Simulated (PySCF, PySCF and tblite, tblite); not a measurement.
**Bicyclo[3.1.0]hexane (C6H10): conformers and averaged spectra**

Aim: find the conformers of Bicyclo[3.1.0]hexane (C6H10) (`C1C[C@@H]2C[C@@H]2C1`), weigh them, and average their properties.

Computed with tblite 0.8.0 (tight binding) and PySCF 2.14.0 (DFT, with response routines of our own); each step states its level. Atoms count from 0 throughout.

### Step 1. The starting structure

16 atoms, charge 0, multiplicity 1; geometry from: MMFF94s geometry.

Bonds of the start (Å): C0–C1 1.54, C0–C5 1.54, C0–H6 1.09, C0–H7 1.10, C1–C2 1.48, C1–H8 1.09, C1–H9 1.11, C2–C3 1.51, C2–C4 1.49, C2–H10 1.09, C3–C4 1.49, C3–H11 1.09, C3–H12 1.10, C4–C5 1.50, C4–H13 1.09, C5–H14 1.10, C5–H15 1.08.

### Step 2. GFN2-xTB relaxation, conformer 1

The job: settings as JSON, then the geometry in Å.

```
{"job": {"xc": "GFN2-xTB", "basis": "xTB", "kind": "relax"}, "charge": 0, "multiplicity": 1}
C      1.355400     0.014400     0.398000
C      0.544600    -1.252600     0.082400
C     -0.822100    -0.782100    -0.252400
C     -1.576100     0.226600     0.586800
C     -0.754000     0.673900    -0.575500
C      0.672300     1.112100    -0.443600
H      2.413600    -0.086700     0.175100
H      1.257300     0.266700     1.468300
H      0.990400    -1.778200    -0.768300
H      0.538300    -1.945100     0.947900
H     -1.392500    -1.449100    -0.896700
H     -2.658900     0.252900     0.502600
H     -1.224300     0.426700     1.607700
H     -1.250000     1.059800    -1.461900
H      0.757100     2.102800     0.037100
H      1.141400     1.166500    -1.418700
```

Started as:

```console
> OMP_NUM_THREADS=1 python ens_run.py task.json out
```

One launch serves the whole session.

Standard output:

```text
step      E/eV     max force
  0    -487.86155    1.461
  1    -487.92544    0.473
  2    -487.93730    0.320
  3    -487.95906    0.277
  4    -487.96578    0.234
  5    -487.97146    0.235
  6    -487.97486    0.206
  7    -487.97884    0.146
  8    -487.98185    0.152
  9    -487.98396    0.118
 10    -487.98546    0.125
 11    -487.98706    0.118
 12    -487.98879    0.117
 13    -487.99021    0.086
 14    -487.99109    0.067
 15    -487.99166    0.065
 16    -487.99210    0.062
 17    -487.99244    0.037
 18    -487.99244    0.037
 19    -487.99257    0.030
 20    -487.99276    0.024
 21    -487.99282    0.024
 22    -487.99295    0.023
 23    -487.99300    0.017
 24    -487.99304    0.015
 25    -487.99307    0.013
 26    -487.99308    0.010
 27    -487.99309    0.007
 28    -487.99310    0.009
 29    -487.99311    0.009
 30    -487.99312    0.008
 31    -487.99313    0.008
 32    -487.99313    0.007
 33    -487.99314    0.007
 34    -487.99315    0.006
 35    -487.99315    0.006
 36    -487.99316    0.007
 37    -487.99316    0.005
 38    -487.99317    0.004
 39    -487.99317    0.003
```

Relaxing gained 0.132 eV and moved the atoms by 0.06 Å on average (rms).

**GFN2-xTB relaxation, conformer 2**

The job: settings as JSON, then the geometry in Å.

```
{"job": {"xc": "GFN2-xTB", "basis": "xTB", "kind": "relax"}, "charge": 0, "multiplicity": 1}
C     -1.468200    -0.030200    -0.224800
C     -0.448100    -1.016700    -0.775100
C      0.745000    -0.857200     0.153600
C      1.770500     0.219300    -0.093600
C      0.607600     0.474300     0.839600
C     -0.654100     1.132500     0.337000
H     -2.038500    -0.496200     0.587800
H     -2.186600     0.299500    -0.981000
H     -0.827100    -2.047100    -0.746900
H     -0.172300    -0.774400    -1.792100
H      0.972500    -1.725300     0.743000
H      2.744700     0.071500     0.366200
H      1.793600     0.709800    -1.038100
H      0.764300     0.529600     1.898100
H     -0.423400     1.872700    -0.441800
H     -1.187400     1.646900     1.156700
```

Standard output:

```text
step      E/eV     max force
  0    -487.81880    1.075
  1    -487.84595    0.474
  2    -487.85671    0.342
  3    -487.87746    0.235
  4    -487.88416    0.216
  5    -487.88888    0.197
  6    -487.89314    0.177
  7    -487.89754    0.157
  8    -487.90077    0.128
  9    -487.90280    0.084
 10    -487.90420    0.104
 11    -487.90542    0.115
 12    -487.90642    0.103
 13    -487.90717    0.078
 14    -487.90776    0.061
 15    -487.90831    0.057
 16    -487.90884    0.055
 17    -487.90929    0.049
 18    -487.90962    0.041
 19    -487.90986    0.035
 20    -487.90986    0.035
 21    -487.90996    0.029
 22    -487.91015    0.024
 23    -487.91022    0.024
 24    -487.91033    0.026
 25    -487.91041    0.028
 26    -487.91054    0.031
 27    -487.91068    0.033
 28    -487.91087    0.034
 29    -487.91108    0.041
 30    -487.91135    0.042
 31    -487.91170    0.058
 32    -487.91210    0.058
 33    -487.91246    0.043
 34    -487.91277    0.046
 35    -487.91304    0.040
 36    -487.91326    0.037
 37    -487.91343    0.029
 38    -487.91355    0.025
 39    -487.91363    0.022
 40    -487.91372    0.026
 41    -487.91381    0.021
 42    -487.91389    0.020
 43    -487.91393    0.013
 44    -487.91396    0.011
 45    -487.91397    0.007
 46    -487.91399    0.009
 47    -487.91400    0.007
 48    -487.91400    0.007
 49    -487.91401    0.006
 50    -487.91401    0.005
 51    -487.91402    0.004
 52    -487.91402    0.004
```

Gain 0.095 eV; displacement 0.09 Å root mean square.

### Step 3. DFT optimisation, start 1: PBE0-D3(BJ)/def2-SVP

The job: settings as JSON, then the geometry in Å.

```
{"job": {"kind": "geom", "xc": "PBE0", "basis": "def2-SVP", "d3": "d3bj", "grid": 1, "maxiter": 40}, "charge": 0, "multiplicity": 1}
C      1.314685     0.024646     0.419240
C      0.541088    -1.262986     0.099871
C     -0.836775    -0.794711    -0.315059
C     -1.507313     0.210130     0.573852
C     -0.758756     0.665916    -0.643335
C      0.668630     1.124071    -0.436572
H      2.378094    -0.079632     0.207381
H      1.213314     0.267814     1.476959
H      1.006299    -1.793205    -0.733936
H      0.512158    -1.939146     0.955855
H     -1.446200    -1.480117    -0.886534
H     -2.585808     0.261367     0.545895
H     -1.092220     0.407249     1.549292
H     -1.308513     1.099816    -1.466332
H      0.727747     2.099949     0.048167
H      1.165972     1.197785    -1.406155
```

Standard output:

```text
step      E/eV     max force
  0     -6372.79700   0.6072
  1     -6372.83324   0.1783
  2     -6372.83548   0.0425
  3     -6372.83570   0.0116
```

Run time: 26 s. Hardware: 1 thread of Arm Neoverse V1, shared host; peak memory 0.57 GiB.

Gain 0.039 eV; displacement 0.05 Å root mean square.

### Step 4. DFT optimisation, start 2: PBE0-D3(BJ)/def2-SVP

The job: settings as JSON, then the geometry in Å.

```
{"job": {"kind": "geom", "xc": "PBE0", "basis": "def2-SVP", "d3": "d3bj", "grid": 1, "maxiter": 40}, "charge": 0, "multiplicity": 1}
C     -1.466271    -0.000343    -0.271632
C     -0.440178    -1.042574    -0.741606
C      0.732578    -0.885464     0.210446
C      1.704000     0.213425    -0.096922
C      0.605176     0.444814     0.895339
C     -0.647970     1.127240     0.375550
H     -2.115689    -0.450269     0.481316
H     -2.093704     0.359123    -1.086635
H     -0.851711    -2.050847    -0.706980
H     -0.131479    -0.840551    -1.769597
H      1.083142    -1.763957     0.732169
H      2.714532     0.119454     0.273668
H      1.636532     0.701939    -1.058021
H      0.858718     0.575986     1.937097
H     -0.392808     1.889135    -0.364132
H     -1.202468     1.611833     1.178528
```

Standard output:

```text
step      E/eV     max force
  0     -6372.63874   0.5616
  1     -6372.67556   0.1257
  2     -6372.67617   0.0094
```

It took 19 s on 1 thread of Arm Neoverse V1, shared host; peak memory 0.57 GiB.

Gain 0.037 eV; displacement 0.02 Å root mean square.

### Step 5. Shieldings, conformer 1: WP04/pcSseg-1 in chloroform

The job: settings as JSON, then the geometry in Å.

```
{"job": {"xc": "WP04", "basis": "pcSseg-1", "solvent": "chloroform", "kind": "nmr", "pop": true}, "charge": 0, "multiplicity": 1}
C      1.307938     0.028883     0.436008
C      0.550243    -1.260623     0.087130
C     -0.839678    -0.796076    -0.300838
C     -1.509499     0.213030     0.586806
C     -0.761222     0.673601    -0.630892
C      0.677280     1.115661    -0.447168
H      2.394103    -0.062619     0.287245
H      1.162357     0.275767     1.499492
H      1.015082    -1.757324    -0.781444
H      0.554556    -1.987826     0.915614
H     -1.471600    -1.470288    -0.885520
H     -2.600279     0.262217     0.545636
H     -1.096182     0.413794     1.580210
H     -1.334924     1.094240    -1.461362
H      0.774419     2.122258    -0.008360
H      1.169806     1.144251    -1.433968
```

Standard output:

```text
coarse grid: 12720 points
cycle   1  E = -240.5709462734  dE =  6.226e-01  |g| = 6.249e-01  |ddm| = 3.556e+00
cycle   2  E = -240.4850817441  dE =  8.586e-02  |g| = 8.578e-01  |ddm| = 1.319e+00
cycle   3  E = -240.6776589078  dE = -1.926e-01  |g| = 6.124e-02  |ddm| = 8.712e-01
cycle   4  E = -240.6783523464  dE = -6.934e-04  |g| = 1.945e-02  |ddm| = 7.938e-02
cycle   5  E = -240.6784190369  dE = -6.669e-05  |g| = 9.560e-03  |ddm| = 2.005e-02
cycle   6  E = -240.6784406779  dE = -2.164e-05  |g| = 8.486e-04  |ddm| = 7.871e-03
cycle   7  E = -240.6784408337  dE = -1.558e-07  |g| = 3.264e-04  |ddm| = 9.651e-04
final grid: 120968 points
cycle   8  E = -240.7368959975  dE = -7.323e-05  |g| = 8.382e-03  |ddm| = 4.550e-02
cycle   9  E = -240.7368799093  dE =  1.609e-05  |g| = 1.168e-02  |ddm| = 1.775e-02
cycle  10  E = -240.7369147165  dE = -3.481e-05  |g| = 5.063e-04  |ddm| = 1.064e-02
cycle  11  E = -240.7369147615  dE = -4.503e-08  |g| = 2.337e-04  |ddm| = 6.803e-04
cycle  12  E = -240.7369147727  dE = -1.123e-08  |g| = 7.886e-05  |ddm| = 2.163e-04
cycle  13  E = -240.7369147742  dE = -1.467e-09  |g| = 8.384e-06  |ddm| = 7.326e-05
cycle  14  E = -240.7369147742  dE = -1.518e-11  |g| = 2.644e-06  |ddm| = 8.689e-06
converged SCF energy = -240.7369147742

GIAO shielding tensors (ppm)
atom      isotropic    diamagn.    paramagn.     s11        s22        s33       span
  0 C      147.129     249.947    -102.819    122.614    153.510    165.262     42.649
  1 C      140.313     247.257    -106.944    117.799    147.157    155.983     38.184
  2 C      152.507     253.442    -100.935    114.572    141.989    200.961     86.389
  3 C      163.835     254.567     -90.733    144.020    156.514    190.970     46.950
  4 C      152.487     253.443    -100.955    114.555    141.966    200.941     86.386
  5 C      140.310     247.258    -106.949    117.799    147.147    155.982     38.183
  6 H       30.268      29.394       0.874     25.903     27.497     37.404     11.501
  7 H       30.578      31.692      -1.114     27.025     27.706     37.003      9.978
  8 H       29.954      30.362      -0.409     25.468     27.393     37.000     11.532
  9 H       29.971      29.553       0.418     25.883     27.289     36.741     10.858
 10 H       30.510      31.673      -1.163     24.114     27.456     39.959     15.846
 11 H       31.276      30.465       0.812     25.763     27.086     40.980     15.217
 12 H       31.317      32.448      -1.132     24.828     31.385     37.737     12.909
 13 H       30.510      31.672      -1.161     24.113     27.457     39.959     15.846
 14 H       29.971      29.550       0.421     25.884     27.288     36.740     10.856
 15 H       29.953      30.360      -0.407     25.470     27.391     36.998     11.529
```

Wall time 21 s (1 thread of Arm Neoverse V1, shared host); peak memory 0.92 GiB.

In short: HOMO -8.69 eV, LUMO 0.03 eV; dipole 0.23 D.

Orbitals, density, ELF and potential are computed afterwards from the orbital file.

Frontier orbitals at WP04/pcSseg-1, with the share of their density that lies nearest to each atom:

```csv
orbital,energy (eV),lies on
HOMO,-8.69,"C2, C4 about 28 % each; C3 8 %"
LUMO,0.03,6 H atoms about 12 % each
```

ELF in a plane through or near 6 of the atoms.

Ten even steps from ' ' (0.00) to '@' (1.00):
```
                                                        
                                                        
                                                        
                    --##%%**                            
                  ++@@@@@@@@==                          
                  **@@@@@@@@==                          
                  ::##@@@@%%::..::::..                  
            ....  ::==**++======**##++::....            
        ::**%%%%**==**%%**----==%%%%##**##%%##==        
        **@@@@@@@@==::++++..  ::**----%%@@@@@@@@        
        **@@@@@@@@--..====..  ::##====%%@@@@@@@@        
        ::##@@%%**==**%%**----==%%%%##++##%%##==        
            ....  ::==**++======**##++::....            
                  ::##@@@@%%--..::::..                  
                  **@@@@@@@@==                          
                  ++@@@@@@@@==                          
                    --####++                            
                                                        
                                                        
                                                        
```
The map spans 10.4 Å across and 9.4 Å up, centred on the molecule. Atoms in the plane (x, y in Å): C0 (-1.3, 0.0), C3 (1.5, 0.0), H6 (-2.4, 0.0), H9 (-0.7, -2.1), H11 (2.6, 0.0), H14 (-0.7, 2.1).

On the surface of density 0.002 e/bohr³ the electrostatic potential runs from -0.55 V near C3 to 0.55 V near H12.

### Step 6. Single-point energy, conformer 1: PBE0/def2-TZVP in chloroform

The job, as its differences from that of step 5:

```diff
@@ -1,2 +1,2 @@
-{"job": {"xc": "WP04", "basis": "pcSseg-1", "solvent": "chloroform", "kind": "nmr", "pop": true}, "charge": 0, "multiplicity": 1}
+{"job": {"xc": "PBE0", "basis": "def2-TZVP", "solvent": "chloroform", "kind": "sp"}, "charge": 0, "multiplicity": 1}
 C      1.307938     0.028883     0.436008
```

Standard output:

```text
coarse grid: 12720 points
cycle   1  E = -234.4010546672  dE =  7.832e-01  |g| = 3.916e-01  |ddm| = 2.819e+00
cycle   2  E = -234.3810959437  dE =  1.996e-02  |g| = 4.950e-01  |ddm| = 7.648e-01
cycle   3  E = -234.4436998589  dE = -6.260e-02  |g| = 3.800e-02  |ddm| = 4.754e-01
cycle   4  E = -234.4439521759  dE = -2.523e-04  |g| = 1.611e-02  |ddm| = 4.238e-02
cycle   5  E = -234.4440029836  dE = -5.081e-05  |g| = 5.720e-03  |ddm| = 1.335e-02
cycle   6  E = -234.4440105098  dE = -7.526e-06  |g| = 5.534e-04  |ddm| = 4.077e-03
final grid: 120968 points
cycle   7  E = -234.4296748496  dE = -8.642e-05  |g| = 8.677e-03  |ddm| = 1.118e-01
cycle   8  E = -234.4296631919  dE =  1.166e-05  |g| = 1.110e-02  |ddm| = 1.886e-02
cycle   9  E = -234.4296939793  dE = -3.079e-05  |g| = 5.770e-04  |ddm| = 8.828e-03
cycle  10  E = -234.4296940430  dE = -6.375e-08  |g| = 2.245e-04  |ddm| = 8.338e-04
cycle  11  E = -234.4296940532  dE = -1.014e-08  |g| = 7.652e-05  |ddm| = 2.266e-04
cycle  12  E = -234.4296940545  dE = -1.358e-09  |g| = 8.414e-06  |ddm| = 7.166e-05
cycle  13  E = -234.4296940545  dE = -1.637e-11  |g| = 3.010e-06  |ddm| = 1.321e-05
converged SCF energy = -234.4296940545
```

Run time: 16 s. Hardware: 1 thread of Arm Neoverse V1, shared host; peak memory 0.94 GiB.

In short: HOMO -7.48 eV, LUMO 1.41 eV; dipole 0.23 D.

### Step 7. Shieldings, conformer 2: WP04/pcSseg-1 in chloroform

The job: settings as JSON, then the geometry in Å.

```
{"job": {"xc": "WP04", "basis": "pcSseg-1", "solvent": "chloroform", "kind": "nmr", "pop": false}, "charge": 0, "multiplicity": 1}
C     -1.471882    -0.000047    -0.273471
C     -0.444973    -1.039821    -0.749222
C      0.736973    -0.885904     0.201545
C      1.716865     0.211088    -0.089143
C      0.608543     0.452318     0.891317
C     -0.652520     1.131031     0.368102
H     -2.111514    -0.458618     0.499063
H     -2.140397     0.349249    -1.076501
H     -0.854598    -2.060941    -0.726854
H     -0.137297    -0.847483    -1.791379
H      1.091821    -1.763452     0.749313
H      2.733812     0.107684     0.300041
H      1.657507     0.708526    -1.063941
H      0.868052     0.562147     1.948042
H     -0.399988     1.909273    -0.372356
H     -1.208005     1.633895     1.174034
```

Standard output:

```text
coarse grid: 12720 points
cycle   1  E = -240.5680189744  dE =  6.034e-01  |g| = 6.200e-01  |ddm| = 3.549e+00
cycle   2  E = -240.4878103499  dE =  8.021e-02  |g| = 8.394e-01  |ddm| = 1.282e+00
cycle   3  E = -240.6734668889  dE = -1.857e-01  |g| = 6.078e-02  |ddm| = 8.269e-01
cycle   4  E = -240.6741373831  dE = -6.705e-04  |g| = 2.154e-02  |ddm| = 7.610e-02
cycle   5  E = -240.6742259908  dE = -8.861e-05  |g| = 9.314e-03  |ddm| = 2.176e-02
cycle   6  E = -240.6742467092  dE = -2.072e-05  |g| = 7.349e-04  |ddm| = 7.904e-03
cycle   7  E = -240.6742468279  dE = -1.188e-07  |g| = 2.772e-04  |ddm| = 8.953e-04
final grid: 120968 points
cycle   8  E = -240.7319903664  dE = -6.491e-05  |g| = 8.193e-03  |ddm| = 3.943e-02
cycle   9  E = -240.7319761575  dE =  1.421e-05  |g| = 1.118e-02  |ddm| = 1.680e-02
cycle  10  E = -240.7320083031  dE = -3.215e-05  |g| = 5.133e-04  |ddm| = 9.867e-03
cycle  11  E = -240.7320083479  dE = -4.480e-08  |g| = 2.514e-04  |ddm| = 6.938e-04
cycle  12  E = -240.7320083615  dE = -1.363e-08  |g| = 7.233e-05  |ddm| = 2.281e-04
cycle  13  E = -240.7320083627  dE = -1.247e-09  |g| = 6.549e-06  |ddm| = 6.879e-05
cycle  14  E = -240.7320083628  dE = -6.253e-12  |g| = 2.382e-06  |ddm| = 7.471e-06
converged SCF energy = -240.7320083628

GIAO shielding tensors (ppm)
atom      isotropic    diamagn.    paramagn.     s11        s22        s33       span
  0 C      133.772     248.163    -114.391     91.616    151.277    158.422     66.806
  1 C      137.235     247.939    -110.704    113.992    137.381    160.332     46.340
  2 C      148.541     253.068    -104.527    101.004    144.222    200.397     99.394
  3 C      147.892     254.803    -106.910    124.160    139.730    179.786     55.626
  4 C      148.569     253.080    -104.511    101.042    144.262    200.402     99.361
  5 C      137.198     247.945    -110.747    113.954    137.317    160.321     46.367
  6 H       29.758      30.582      -0.824     24.933     28.553     35.789     10.856
  7 H       30.048      29.392       0.656     25.292     27.547     37.303     12.011
  8 H       29.711      29.803      -0.093     25.439     27.512     36.181     10.742
  9 H       30.442      30.631      -0.189     25.774     28.849     36.703     10.929
 10 H       30.313      31.871      -1.559     24.063     27.426     39.450     15.387
 11 H       30.628      30.294       0.334     25.443     26.484     39.956     14.513
 12 H       31.541      32.235      -0.695     26.098     30.822     37.702     11.604
 13 H       30.311      31.874      -1.562     24.065     27.421     39.448     15.384
 14 H       30.445      30.637      -0.192     25.776     28.857     36.704     10.928
 15 H       29.710      29.807      -0.096     25.440     27.511     36.180     10.740
```

It took 14 s on 1 thread of Arm Neoverse V1, shared host; peak memory 0.95 GiB.

This run: HOMO -8.64 eV, LUMO -0.03 eV; dipole 0.23 D.

### Step 8. Single-point energy, conformer 2: PBE0/def2-TZVP in chloroform

The job, as its differences from that of step 7:

```diff
@@ -1,2 +1,2 @@
-{"job": {"xc": "WP04", "basis": "pcSseg-1", "solvent": "chloroform", "kind": "nmr", "pop": false}, "charge": 0, "multiplicity": 1}
+{"job": {"xc": "PBE0", "basis": "def2-TZVP", "solvent": "chloroform", "kind": "sp"}, "charge": 0, "multiplicity": 1}
 C     -1.471882    -0.000047    -0.273471
```

Standard output:

```text
coarse grid: 12720 points
cycle   1  E = -234.3969526939  dE =  7.610e-01  |g| = 3.871e-01  |ddm| = 2.822e+00
cycle   2  E = -234.3790509508  dE =  1.790e-02  |g| = 4.818e-01  |ddm| = 8.113e-01
cycle   3  E = -234.4387612455  dE = -5.971e-02  |g| = 3.762e-02  |ddm| = 4.866e-01
cycle   4  E = -234.4389996118  dE = -2.384e-04  |g| = 1.762e-02  |ddm| = 4.058e-02
cycle   5  E = -234.4390626823  dE = -6.307e-05  |g| = 5.685e-03  |ddm| = 1.514e-02
cycle   6  E = -234.4390701826  dE = -7.500e-06  |g| = 4.984e-04  |ddm| = 4.396e-03
final grid: 120968 points
cycle   7  E = -234.4241653725  dE = -7.334e-05  |g| = 8.326e-03  |ddm| = 8.731e-02
cycle   8  E = -234.4241554003  dE =  9.972e-06  |g| = 1.048e-02  |ddm| = 1.744e-02
cycle   9  E = -234.4241830465  dE = -2.765e-05  |g| = 5.715e-04  |ddm| = 8.743e-03
cycle  10  E = -234.4241831075  dE = -6.101e-08  |g| = 2.398e-04  |ddm| = 6.879e-04
cycle  11  E = -234.4241831198  dE = -1.226e-08  |g| = 6.525e-05  |ddm| = 2.079e-04
cycle  12  E = -234.4241831208  dE = -9.875e-10  |g| = 7.025e-06  |ddm| = 6.483e-05
converged SCF energy = -234.4241831208
```

It took 14 s on 1 thread of Arm Neoverse V1, shared host; peak memory 0.95 GiB.

Key values: HOMO -7.45 eV, LUMO 1.39 eV; dipole 0.26 D.

(Part 1 of 2 ends here.)
